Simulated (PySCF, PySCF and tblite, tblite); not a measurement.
**C3H7NS: a path driven as rotation about a bond, and NMR exchange**


Computed with tblite 0.8.0 (tight binding) and PySCF 2.14.0 (DFT, with response routines of our own); each step states its level. Atoms count from 0 throughout.

## Step 1: The starting structure

12 atoms, charge 0, multiplicity 1; geometry from: force field or distance geometry start.

Bonds of the start (Å): C0–C1 1.49, C0–H5 1.10, C0–H6 1.09, C0–H7 1.08, C1–H8 1.10, C1–N2 1.31, C4–H10 1.09, C4–H11 1.09, C4–H9 1.10, N2–S3 1.67, S3–C4 1.82.

## Step 2: GFN2-xTB relaxation, start minimum

Job settings and geometry (Å):

```
{"job": {"xc": "GFN2-xTB", "basis": "xTB", "kind": "relax"}, "charge": 0, "multiplicity": 1}
C     -1.975300    -0.928400    -0.985800
C     -0.619800    -0.348700    -1.198300
N      0.093900     0.033900    -0.172600
S      1.590200     0.659600    -0.581700
C      1.967500     0.966400     1.176800
H     -2.711800    -0.315900    -1.534800
H     -2.247000    -0.943000     0.071500
H     -1.999600    -1.936100    -1.385000
H     -0.256200    -0.295900    -2.233700
H      1.244700     1.669900     1.603100
H      1.950700     0.034800     1.740800
H      2.963900     1.402500     1.247500
```

On the command line:

```sh
> OMP_NUM_THREADS=1 python ens_run.py task.json out
```

This one command runs the whole study; its stages follow in the order run.

Log:

```text
step      E/eV     max force
  0    -438.75934    3.194
  1    -438.84589    2.484
  2    -438.89393    0.430
  3    -438.90826    0.285
  4    -438.91533    0.374
  5    -438.92290    0.364
  6    -438.92915    0.247
  7    -438.93414    0.192
  8    -438.93930    0.181
  9    -438.94416    0.183
 10    -438.94737    0.165
 11    -438.94875    0.090
 12    -438.94940    0.084
 13    -438.95004    0.081
 14    -438.95068    0.074
 15    -438.95125    0.066
 16    -438.95182    0.062
 17    -438.95245    0.070
 18    -438.95300    0.056
 19    -438.95333    0.047
 20    -438.95352    0.047
 21    -438.95371    0.050
 22    -438.95399    0.046
 23    -438.95430    0.053
 24    -438.95458    0.043
 25    -438.95484    0.054
 26    -438.95520    0.074
 27    -438.95573    0.084
 28    -438.95634    0.072
 29    -438.95677    0.052
 30    -438.95695    0.030
 31    -438.95704    0.026
 32    -438.95712    0.024
 33    -438.95719    0.019
 34    -438.95723    0.013
 35    -438.95724    0.009
 36    -438.95725    0.008
 37    -438.95725    0.005
 38    -438.95726    0.004
 39    -438.95726    0.002
```

Gain 0.198 eV; displacement 0.10 Å root mean square.

## Step 3: Relaxed scan, rotation

Job settings and geometry (Å):

```
{"job": {"xc": "GFN2-xTB", "basis": "xTB", "coordinate": [["t", [0, 1, 2, 3], 0.5], ["t", [8, 1, 2, 3], 0.5]], "kind": "drive"}, "charge": 0, "multiplicity": 1}
C     -1.958569    -0.913406    -0.962701
C     -0.614799    -0.361075    -1.288498
N      0.137809     0.044877    -0.357816
S      1.649060     0.682004    -0.538831
C      1.957488     0.968602     1.231107
H     -2.730127    -0.330177    -1.464378
H     -2.126083    -0.889772     0.110336
H     -2.032907    -1.939976    -1.320134
H     -0.344704    -0.336279    -2.346392
H      1.206005     1.651806     1.612624
H      1.910235     0.019394     1.754387
H      2.947789     1.403315     1.317905
```

Log:

```text
point  coordinate     E/eV
  0    104.000     -438.90095
  1    118.200     -438.74692
  2    133.200     -438.52653
  3    150.000     -438.45135
  4    165.000     -438.45590
  5    179.700     -438.45570
  6    195.000     -438.45637
  7    210.200     -438.45405
  8    226.100     -438.51599
  9    241.100     -438.64720
 10    255.600     -438.73905
 11    270.000     -438.76928
```

The highest point is number 3, 10.4 kcal/mol above the first.

## Step 4: Nudged elastic band, leg 1

The job, as its differences from that of step 3:

```diff
@@ -1,2 +1,2 @@
-{"job": {"xc": "GFN2-xTB", "basis": "xTB", "coordinate": [["t", [0, 1, 2, 3], 0.5], ["t", [8, 1, 2, 3], 0.5]], "kind": "drive"}, "charge": 0, "multiplicity": 1}
+{"job": {"xc": "GFN2-xTB", "basis": "xTB", "kind": "neb"}, "charge": 0, "multiplicity": 1}
 C     -1.958569    -0.913406    -0.962701
```

Log:

```text
image   E - E0 / eV
  0       0.0000
  1       0.0584
  2       0.2249
  3       0.5030
  4       0.3307
  5       0.2350
  6       0.1864
```

The highest point is number 3, 11.6 kcal/mol above the first.

## Step 5: Saddle search, leg 1

Job settings and geometry (Å):

```
{"job": {"xc": "GFN2-xTB", "basis": "xTB", "kind": "saddle"}, "charge": 0, "multiplicity": 1}
C     -1.697980    -0.776842    -0.548368
C     -0.544541    -0.338376    -1.401450
N      0.504343     0.143516    -0.928981
S      1.841490     0.726616    -0.403699
C      1.649422     0.828895     1.441571
H     -2.612142    -0.275815    -0.863120
H     -1.505661    -0.553757     0.497780
H     -1.848643    -1.850251    -0.661666
H     -0.666178    -0.475432    -2.479685
H      0.814936     1.481840     1.673831
H      1.490318    -0.161204     1.855798
H      2.574638     1.250810     1.817988
```

Log:

```text
step      E/eV     max force
  0    -438.45425   0.0587
  1    -438.45549   0.0544
  2    -438.45557   0.0127
  3    -438.45560   0.0014
lowest wavenumbers (cm-1): -280.1 101.8 127.5 193.5 194.9 279.0
```

Point group Cs; 1 imaginary mode, 280i cm⁻¹, carried by N2, C0. Steps downhill from it reached both ends.

At the saddle the angle C1–N2–S3 (179°) is nearly straight.

## Step 6: Shieldings, start: PBE0/pcSseg-1

Job settings and geometry (Å):

```
{"job": {"kind": "nmr", "xc": "PBE0", "basis": "pcSseg-1", "pop": false}, "charge": 0, "multiplicity": 1}
C     -1.958569    -0.913406    -0.962701
C     -0.614799    -0.361075    -1.288498
N      0.137809     0.044877    -0.357816
S      1.649060     0.682004    -0.538831
C      1.957488     0.968602     1.231107
H     -2.730127    -0.330177    -1.464378
H     -2.126083    -0.889772     0.110336
H     -2.032907    -1.939976    -1.320134
H     -0.344704    -0.336279    -2.346392
H      1.206005     1.651806     1.612624
H      1.910235     0.019394     1.754387
H      2.947789     1.403315     1.317905
```

Log:

```text
coarse grid: 10288 points
cycle   1  E = -570.9971708335  dE =  4.985e-01  |g| = 3.247e-01  |ddm| = 3.091e+00
cycle   2  E = -570.9896988886  dE =  7.472e-03  |g| = 3.865e-01  |ddm| = 6.631e-01
cycle   3  E = -571.0224424743  dE = -3.274e-02  |g| = 9.728e-02  |ddm| = 3.787e-01
cycle   4  E = -571.0242088446  dE = -1.766e-03  |g| = 3.338e-02  |ddm| = 8.309e-02
cycle   5  E = -571.0244538514  dE = -2.450e-04  |g| = 7.157e-03  |ddm| = 3.310e-02
cycle   6  E = -571.0244671803  dE = -1.333e-05  |g| = 2.474e-03  |ddm| = 1.121e-02
cycle   7  E = -571.0244685049  dE = -1.325e-06  |g| = 6.429e-04  |ddm| = 2.730e-03
final grid: 93968 points
cycle   8  E = -571.0548119580  dE = -1.844e-05  |g| = 8.225e-03  |ddm| = 1.993e-02
cycle   9  E = -571.0547998482  dE =  1.211e-05  |g| = 1.082e-02  |ddm| = 1.583e-02
cycle  10  E = -571.0548280561  dE = -2.821e-05  |g| = 9.945e-04  |ddm| = 1.003e-02
cycle  11  E = -571.0548282703  dE = -2.142e-07  |g| = 3.043e-04  |ddm| = 1.037e-03
cycle  12  E = -571.0548282886  dE = -1.826e-08  |g| = 9.734e-05  |ddm| = 3.074e-04
cycle  13  E = -571.0548282907  dE = -2.156e-09  |g| = 3.610e-05  |ddm| = 1.135e-04
cycle  14  E = -571.0548282910  dE = -3.015e-10  |g| = 7.683e-06  |ddm| = 3.679e-05
converged SCF energy = -571.0548282910

GIAO shielding tensors (ppm)
atom      isotropic    diamagn.    paramagn.     s11        s22        s33       span
  0 C      157.417     249.013     -91.596    140.982    144.173    187.098     46.116
  1 C       31.962     252.502    -220.540    -66.168     32.532    129.521    195.689
  2 N      -99.124     331.954    -431.078   -393.730   -108.000    204.356    598.086
  3 S      279.319    1056.057    -776.738    -37.680    191.680    683.956    721.636
  4 C      156.210     250.815     -94.605    127.638    159.183    181.809     54.171
  5 H       29.614      28.395       1.219     26.836     27.447     34.559      7.723
  6 H       29.515      30.560      -1.045     26.367     29.082     33.095      6.728
  7 H       29.614      28.428       1.186     26.834     27.447     34.560      7.726
  8 H       24.152      30.573      -6.420     22.066     23.694     26.697      4.630
  9 H       28.774      30.360      -1.586     24.656     27.207     34.458      9.801
 10 H       28.775      30.384      -1.609     24.660     27.207     34.459      9.799
 11 H       29.854      28.680       1.174     26.090     26.668     36.804     10.714
```

It took 8.3 s on 1 thread of Arm Neoverse V1, shared host; peak memory 0.59 GiB.

In short: HOMO -6.22 eV, LUMO -0.05 eV; dipole 0.58 D.

## Step 7: Shieldings, saddle of leg 1: PBE0/pcSseg-1

Job settings and geometry (Å):

```
{"job": {"kind": "nmr", "xc": "PBE0", "basis": "pcSseg-1", "pop": false}, "charge": 0, "multiplicity": 1}
C     -1.694704    -0.775948    -0.543540
C     -0.534402    -0.356289    -1.396977
N      0.516773     0.136031    -0.939631
S      1.835819     0.750032    -0.405985
C      1.642630     0.835410     1.438734
H     -2.588946    -0.227686    -0.838131
H     -1.489471    -0.587768     0.506926
H     -1.893562    -1.837807    -0.685126
H     -0.653471    -0.505983    -2.473527
H      0.797236     1.469567     1.683402
H      1.500678    -0.165250     1.832728
H      2.561419     1.265691     1.821126
```

Log:

```text
coarse grid: 10288 points
cycle   1  E = -570.9637576210  dE =  6.214e-01  |g| = 3.482e-01  |ddm| = 3.157e+00
cycle   2  E = -570.9550408007  dE =  8.717e-03  |g| = 4.131e-01  |ddm| = 6.617e-01
cycle   3  E = -570.9927763982  dE = -3.774e-02  |g| = 7.896e-02  |ddm| = 3.872e-01
cycle   4  E = -570.9938966475  dE = -1.120e-03  |g| = 2.946e-02  |ddm| = 7.203e-02
cycle   5  E = -570.9940820517  dE = -1.854e-04  |g| = 8.109e-03  |ddm| = 3.488e-02
cycle   6  E = -570.9940988171  dE = -1.677e-05  |g| = 2.868e-03  |ddm| = 1.130e-02
cycle   7  E = -570.9941006681  dE = -1.851e-06  |g| = 6.927e-04  |ddm| = 2.985e-03
final grid: 93968 points
cycle   8  E = -571.0246001625  dE = -1.937e-05  |g| = 8.188e-03  |ddm| = 1.994e-02
cycle   9  E = -571.0245894104  dE =  1.075e-05  |g| = 1.047e-02  |ddm| = 1.514e-02
cycle  10  E = -571.0246161315  dE = -2.672e-05  |g| = 8.669e-04  |ddm| = 9.215e-03
cycle  11  E = -571.0246163312  dE = -1.998e-07  |g| = 2.070e-04  |ddm| = 1.021e-03
cycle  12  E = -571.0246163406  dE = -9.353e-09  |g| = 8.621e-05  |ddm| = 2.328e-04
cycle  13  E = -571.0246163420  dE = -1.427e-09  |g| = 3.186e-05  |ddm| = 7.829e-05
cycle  14  E = -571.0246163423  dE = -2.249e-10  |g| = 1.017e-05  |ddm| = 4.076e-05
converged SCF energy = -571.0246163423

GIAO shielding tensors (ppm)
atom      isotropic    diamagn.    paramagn.     s11        s22        s33       span
  0 C      155.385     250.451     -95.066    137.365    140.177    188.612     51.247
  1 C       48.450     252.247    -203.796    -26.621     38.146    133.826    160.447
  2 N      -78.452     333.647    -412.099   -479.543   -100.963    345.151    824.694
  3 S      361.063    1054.698    -693.636    188.719    255.960    638.509    449.790
  4 C      147.411     253.486    -106.076    110.305    145.367    186.561     76.257
  5 H       29.558      29.286       0.271     27.169     27.385     34.118      6.948
  6 H       30.121      32.199      -2.078     26.846     30.297     33.220      6.373
  7 H       29.556      29.292       0.264     27.169     27.383     34.117      6.948
  8 H       24.014      28.988      -4.974     20.393     24.800     26.849      6.456
  9 H       29.122      31.413      -2.291     26.292     27.694     33.380      7.088
 10 H       29.119      31.411      -2.292     26.287     27.692     33.378      7.091
 11 H       30.311      29.671       0.640     27.149     27.267     36.518      9.368
```

Run time: 12 s. Hardware: 1 thread of Arm Neoverse V1, shared host; peak memory 0.6 GiB.

In short: HOMO -6.20 eV, LUMO 0.17 eV; dipole 1.46 D.

The fields below are evaluated on a grid from the run's orbitals.

Frontier orbitals at PBE0/pcSseg-1, with the share of their density that lies nearest to each atom:

| orbital | energy (eV) | lies on |
| --- | --- | --- |
| HOMO | -6.20 | N2 51 %; S3 13 %; C4 11 % |
| LUMO | 0.17 | C1 35 %; N2 31 %; S3 13 % |

ELF in a plane through or near 8 of the atoms.

Values, 10 rows by 14 columns:
```
0.00 0.00 0.00 0.00 0.00 0.00 0.00 0.00 0.00 0.00 0.00 0.00 0.00 0.00
0.00 0.00 0.00 0.00 0.00 0.00 0.00 0.00 0.00 0.00 0.00 0.00 0.00 0.00
0.00 0.00 0.00 0.00 0.01 0.01 0.00 0.14 0.59 0.05 0.01 0.00 0.00 0.00
0.00 0.00 0.01 0.06 0.16 0.10 0.01 0.96 1.00 0.37 0.12 0.02 0.00 0.00
0.00 0.00 0.64 0.80 0.46 0.56 0.01 0.17 0.88 0.33 0.50 0.04 0.00 0.00
0.00 0.00 0.98 1.00 0.52 0.78 0.36 0.69 0.68 0.72 0.08 0.01 0.00 0.00
0.00 0.00 0.09 0.11 0.37 0.59 0.70 0.36 0.24 0.96 0.44 0.00 0.00 0.00
0.00 0.00 0.00 0.03 0.76 0.59 0.47 0.80 0.19 1.00 0.96 0.00 0.00 0.00
0.00 0.00 0.00 0.01 0.46 0.71 0.11 0.07 0.00 0.45 0.07 0.00 0.00 0.00
0.00 0.00 0.00 0.00 0.01 0.03 0.01 0.00 0.00 0.00 0.00 0.00 0.00 0.00
```
The map spans 12.0 Å across and 8.5 Å up, centred on the molecule. Atoms in the plane (x, y in Å): C0 (1.9, 0.6), C1 (1.3, -0.8), N2 (0.1, -1.1), S3 (-1.4, -1.4), C4 (-2.3, 0.2), H6 (1.1, 1.3), H8 (2.0, -1.6), H11 (-3.4, 0.0).

log10 of the density (e/Å³) in the same plane.

Values, 10 rows by 14 columns:
```
-4.0 -4.0 -4.0 -4.0 -4.0 -4.0 -4.0 -4.0 -4.0 -4.0 -4.0 -4.0 -4.0 -4.0
-4.0 -4.0 -4.0 -4.0 -4.0 -4.0 -4.0 -3.7 -3.4 -3.5 -4.0 -4.0 -4.0 -4.0
-4.0 -4.0 -3.8 -3.0 -2.6 -2.7 -3.2 -2.3 -1.7 -2.1 -2.6 -3.4 -4.0 -4.0
-4.0 -3.9 -2.7 -1.9 -1.2 -1.4 -2.3 -1.1 -0.1 -0.7 -1.4 -2.4 -3.8 -4.0
-4.0 -3.1 -1.6 -0.6  0.1 -0.4 -1.6 -1.1  0.1  1.1 -0.6 -2.0 -3.4 -4.0
-4.0 -3.0 -1.3  0.0  0.1 -0.1 -0.6 -0.1  0.2 -0.1 -1.2 -2.4 -3.7 -4.0
-4.0 -3.6 -2.3 -1.4 -0.5  1.4  0.2  1.0  0.5  0.1 -1.3 -2.8 -4.0 -4.0
-4.0 -4.0 -3.4 -2.1 -0.7  0.1 -0.3 -0.5 -0.8 -0.3 -1.4 -3.0 -4.0 -4.0
-4.0 -4.0 -4.0 -2.7 -1.7 -1.1 -1.5 -1.9 -2.3 -1.9 -2.5 -3.7 -4.0 -4.0
-4.0 -4.0 -4.0 -3.9 -2.9 -2.6 -2.8 -3.7 -3.8 -3.6 -3.9 -4.0 -4.0 -4.0
```
The map spans 12.0 Å across and 8.5 Å up, centred on the molecule. Atoms in the plane (x, y in Å): C0 (1.9, 0.6), C1 (1.3, -0.8), N2 (0.1, -1.1), S3 (-1.4, -1.4), C4 (-2.3, 0.2), H6 (1.1, 1.3), H8 (2.0, -1.6), H11 (-3.4, 0.0).

On the surface of density 0.002 e/bohr³ the electrostatic potential runs from -0.80 V near S3 to 0.81 V near H11.

## Step 8: Shieldings, end: PBE0/pcSseg-1

Job settings and geometry (Å):

```
{"job": {"kind": "nmr", "xc": "PBE0", "basis": "pcSseg-1", "pop": false}, "charge": 0, "multiplicity": 1}
C     -1.297049    -0.756182    -0.549125
C     -0.589302    -0.014506    -1.639380
N      0.469628     0.669118    -1.621221
S      1.600936     1.134477    -0.583027
C      1.356912     0.540413     1.147014
H     -2.274472    -0.302611    -0.380686
H     -0.743516    -0.755760     0.382863
H     -1.463345    -1.786309    -0.863364
H     -1.071165    -0.066985    -2.613157
H      0.412158     0.900633     1.540036
H      1.424887    -0.541586     1.189586
H      2.179372     0.983048     1.698559
```

Log:

```text
coarse grid: 10288 points
cycle   1  E = -570.9855095280  dE =  5.360e-01  |g| = 3.192e-01  |ddm| = 3.128e+00
cycle   2  E = -570.9853642218  dE =  1.453e-04  |g| = 3.419e-01  |ddm| = 6.693e-01
cycle   3  E = -571.0104377486  dE = -2.507e-02  |g| = 9.727e-02  |ddm| = 3.449e-01
cycle   4  E = -571.0121634922  dE = -1.726e-03  |g| = 3.146e-02  |ddm| = 7.771e-02
cycle   5  E = -571.0123855139  dE = -2.220e-04  |g| = 7.012e-03  |ddm| = 3.604e-02
cycle   6  E = -571.0123979293  dE = -1.242e-05  |g| = 2.269e-03  |ddm| = 1.004e-02
cycle   7  E = -571.0123990045  dE = -1.075e-06  |g| = 6.588e-04  |ddm| = 2.676e-03
final grid: 93968 points
cycle   8  E = -571.0433890341  dE = -3.042e-05  |g| = 8.252e-03  |ddm| = 2.461e-02
cycle   9  E = -571.0433808434  dE =  8.191e-06  |g| = 1.009e-02  |ddm| = 1.433e-02
cycle  10  E = -571.0434052169  dE = -2.437e-05  |g| = 8.108e-04  |ddm| = 8.635e-03
cycle  11  E = -571.0434053830  dE = -1.662e-07  |g| = 2.221e-04  |ddm| = 1.014e-03
cycle  12  E = -571.0434053947  dE = -1.168e-08  |g| = 8.111e-05  |ddm| = 2.901e-04
cycle  13  E = -571.0434053963  dE = -1.613e-09  |g| = 2.262e-05  |ddm| = 8.993e-05
cycle  14  E = -571.0434053965  dE = -1.190e-10  |g| = 8.609e-06  |ddm| = 2.651e-05
converged SCF energy = -571.0434053965

GIAO shielding tensors (ppm)
atom      isotropic    diamagn.    paramagn.     s11        s22        s33       span
  0 C      164.937     252.085     -87.147    145.903    161.357    187.553     41.650
  1 C       36.168     251.341    -215.172    -57.226     39.299    126.432    183.658
  2 N      -76.144     326.175    -402.319   -379.824   -115.090    266.480    646.304
  3 S      344.570    1054.708    -710.138    162.456    231.898    639.357    476.901
  4 C      154.995     254.367     -99.372    133.209    151.576    180.199     46.990
  5 H       29.738      29.978      -0.241     26.895     27.294     35.024      8.129
  6 H       29.603      33.649      -4.046     24.421     30.128     34.261      9.840
  7 H       29.760      29.714       0.046     26.854     27.358     35.070      8.217
  8 H       24.117      28.031      -3.914     20.648     25.436     26.267      5.619
  9 H       28.842      32.067      -3.225     25.688     27.450     33.388      7.700
 10 H       28.815      31.787      -2.972     25.651     27.250     33.544      7.893
 11 H       30.124      29.685       0.438     26.464     27.237     36.671     10.207
```

Wall time 8.3 s (1 thread of Arm Neoverse V1, shared host); peak memory 0.61 GiB.

In short: HOMO -6.32 eV, LUMO 0.04 eV; dipole 3.00 D.

## Step 9: The path in numbers

Job settings and geometry (Å):

```
{"job": {"smiles": "CC=NSC", "charge": 0, "mult": 1, "motion": "rotation", "what": "imine", "atoms": [1, 2], "drives": [{"terms": [["t", [0, 1, 2, 3], 0.5], ["t", [8, 1, 2, 3], 0.5]], "by": 180, "n": 12}], "study": "path", "level": {"kind": "nmr", "xc": "PBE0", "basis": "pcSseg-1"}, "fields": [90, 250, 270], "first": 4, "seed": 821, "kind": "path"}, "charge": 0, "multiplicity": 1}
C     -1.958569    -0.913406    -0.962701
C     -0.614799    -0.361075    -1.288498
N      0.137809     0.044877    -0.357816
S      1.649060     0.682004    -0.538831
C      1.957488     0.968602     1.231107
H     -2.730127    -0.330177    -1.464378
H     -2.126083    -0.889772     0.110336
H     -2.032907    -1.939976    -1.320134
H     -0.344704    -0.336279    -2.346392
H      1.206005     1.651806     1.612624
H      1.910235     0.019394     1.754387
H      2.947789     1.403315     1.317905
```

Log:

```text
stationary points (kcal/mol above the start)
  n  kind          group   xTB      DFT    lowest mode
  0  minimum      Cs       0.00     0.00      63.3
  1  saddle       Cs      11.57    18.83    -280.1
  2  minimum      C1       4.30     6.62      10.8

GFN2-xTB energies: T/K, barrier G, reaction G (kcal/mol), k forward, k back (1/s)
 150.00    11.03     4.34   0.000262        276
 200.00    11.08     4.32       3.23   8.54e+04
 250.00    11.14     4.31        953    2.8e+06
 298.15    11.20     4.30   3.84e+04   2.74e+07
 350.00    11.27     4.30    6.7e+05   1.61e+08
 400.00    11.34     4.29   5.29e+06   5.82e+08
 500.00    11.51     4.27   9.75e+07   3.58e+09

PBE0/pcSseg-1 + D3(BJ) energies: T/K, barrier G, reaction G (kcal/mol), k forward, k back (1/s)
 150.00    18.30     6.66   6.86e-15   1.76e-05
 200.00    18.35     6.65   3.74e-08      0.343
 250.00    18.40     6.64   0.000426        135
 298.15    18.46     6.63      0.182   6.57e+03
 350.00    18.53     6.62       19.5   1.33e+05
 400.00    18.61     6.61        569   1.17e+06
 500.00    18.77     6.59   6.52e+04   2.49e+07
```

Barriers by level (kcal/mol; entropies in cal/(mol K)). Zero-point and thermal terms come from xTB in every row. ΔG‡ leaves symmetry out; the rate counts one path; effective ΔG‡, where given, is the barrier that would give that rate by Eyring's equation alone:

| level | ΔE‡ | with zero-point | ΔH‡ | ΔS‡ | ΔG‡ (298 K) | ΔE of reaction | k at 298 K (1/s) | effective ΔG‡ |
| --- | --- | --- | --- | --- | --- | --- | --- | --- |
| GFN2-xTB | 11.57 | 10.95 | 10.65 | -1.8 | 11.20 | 4.30 | 3.8e+04 | 11.20 |
| PBE0/pcSseg-1 + D3(BJ) | 18.83 | 18.22 | 17.91 | -1.8 | 18.46 | 6.62 | 0.18 | 18.46 |

Sites that the driver pairs across this motion, and where their lines would merge (no couplings; faster rotations or exchange between molecules can average them sooner):

| nucleus | sites: shielding (ppm) | proton frequency (MHz) | spread (Hz) | coalescence (K) | lines at 298 K |
| --- | --- | --- | --- | --- | --- |
| $^{15}$N | N2: -99.1; N2 (end): -76.1 | 270 | 629 | not given | – |
| $^{13}$C | C0: 157.4; C0 (end): 164.9 | 270 | 511 | not given | – |
| $^{13}$C | C1: 32.0; C1 (end): 36.2 | 270 | 286 | not given | – |
| $^{13}$C | C4: 156.2; C4 (end): 155.0 | 270 | 82 | not given | – |
| $^{1}$H | H9, H10, H11: 29.13; H9, H10, H11 (end): 29.26 | 270 | 34 | not given | – |
| $^{1}$H | H5, H6, H7: 29.58; H5, H6, H7 (end): 29.70 | 270 | 32 | not given | – |
| $^{1}$H | H8: 24.15; H8 (end): 24.12 | 270 | 9 | not given | – |

A dash: the driver gave no coalescence for this row (it judged the minor form too scarce).

Rows that set an atom against itself at the end compare its shielding in the two forms.

## Step 10: Nudged elastic band, band settings drawn wide

Job settings and geometry (Å):

```
{"job": {"images": 9, "spring": 0.05, "start": "scan", "climb": true, "fmax": 0.1, "method": "GFN2-xTB", "steps": 200, "xc": "GFN2-xTB", "basis": "xTB", "kind": "neb"}, "charge": 0, "multiplicity": 1}
C     -1.958569    -0.913406    -0.962701
C     -0.614799    -0.361075    -1.288498
N      0.137809     0.044877    -0.357816
S      1.649060     0.682004    -0.538831
C      1.957488     0.968602     1.231107
H     -2.730127    -0.330177    -1.464378
H     -2.126083    -0.889772     0.110336
H     -2.032907    -1.939976    -1.320134
H     -0.344704    -0.336279    -2.346392
H      1.206005     1.651806     1.612624
H      1.910235     0.019394     1.754387
H      2.947789     1.403315     1.317905
```

Log:

```text
image   E - E0 / eV
  0       0.0000
  1       0.0836
  2       0.5011
  3       0.2971
  4       0.2188
  5       0.2382
  6       0.2496
  7       0.2564
  8       0.1864
```

The highest point is number 2, 11.6 kcal/mol above the first.

(Continued in part 2 of 2.)
